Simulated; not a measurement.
# GeC⁺, doublet: the ladder up to full CI

Geometry: that of the GeC, singlet, kept fixed.

```yaml
atoms:
  - { symbol: Ge, position_ang: [0.0000, 0.0000, 0.0000] }
  - { symbol: C, position_ang: [0.0000, 0.0000, 1.9128] }
```

Basis 6-31G (Cartesian d functions). Correlated methods freeze the noble-gas cores and the filled d shells of p-block atoms, which leaves 7 electrons in 23 orbitals. R marks a restricted (for open shells ROHF) determinant, U an unrestricted one. Active spaces: valence = (7e, 8o) chosen from the atoms' valence shells. No spin–orbit coupling is included, and no scalar relativity.

Full CI is exact within this basis and frozen core; it isn't the basis-set limit. The frozen core follows each run's orbitals, which can shift R against U totals by a few meV for light atoms and by up to 0.1 eV past Ca.

Coupled cluster chose its determinant by trial CCSD, here up to 1.07 eV above the lowest Hartree–Fock solution of its kind.

- UHF ⟨S²⟩: 1.858
- T1 diagnostic (RCCSD): 0.0817
- largest doubles amplitude (RCCSD): 0.201

```tsv
level	E − E(determinant under the R cluster runs) (eV)
RCCSD	-4.2928
RCCSD(T)	-4.5641
```

(1) Estimate how far full CI in 6-31G lies from RCCSD(T). The table doesn't fix it; the size of (T) and the diagnostics are the guide.

(1) Full CI in 6-31G lies 8.9 kJ/mol below RCCSD(T), which is 34 % of the (T) step (-26.2 kJ/mol). More than one determinant leads, and the rest is a large part of (T). The miss exceeds 1 kcal/mol.

The other levels:

```
    level  E − E(full CI) (kJ/mol)  share of correlation (%)  wall time
 BCCD(T)*                     12.2                     97.28      7.5 s
   RCCSDT                      5.8                     98.70          –
RCCSDT(Q)                      0.6                     99.87       12 s
```

An asterisk marks runs whose energy the program itself flagged as in doubt.

The correlation energy at full CI, counted from the determinant under the R cluster runs, is -4.657 eV. That run took 18 s on 1 thread of Intel Xeon Platinum 8488C, shared host over 3,920,660 determinants.

Run but not shown, since their state or frozen core can't be matched to the reference's or they repeat it: RHF, UHF, RMP2, UMP2, UCCSD, UCCSD(T), UCCSDT, UCCSDT(Q), CASSCF (valence space), NEVPT2 (valence space), MRCISD (valence space), MRCISD+Q (valence space).

Times hold each run's SCF and search for its determinant on a shared host, so for small cases they say little of a method's own cost; they ran on 1 thread of Intel Xeon Platinum 8488C.

Unrestricted levels hold only the spin's projection, and here they fall towards a lower state of higher spin.

Full CI was held to the symmetry of the reference determinant.

The full-CI state has the irrep B2 of C2v, in the program's axes (one component, if the state is degenerate).

Natural occupations of full CI about the gap: 1.967 1.819 1.632 0.961 0.327 0.186 0.062 0.023 0.006 0.006; effectively unpaired electrons, Σ n²(2−n)², 1.90. No single determinant describes this state well, so single-reference rows can miss without a flag.
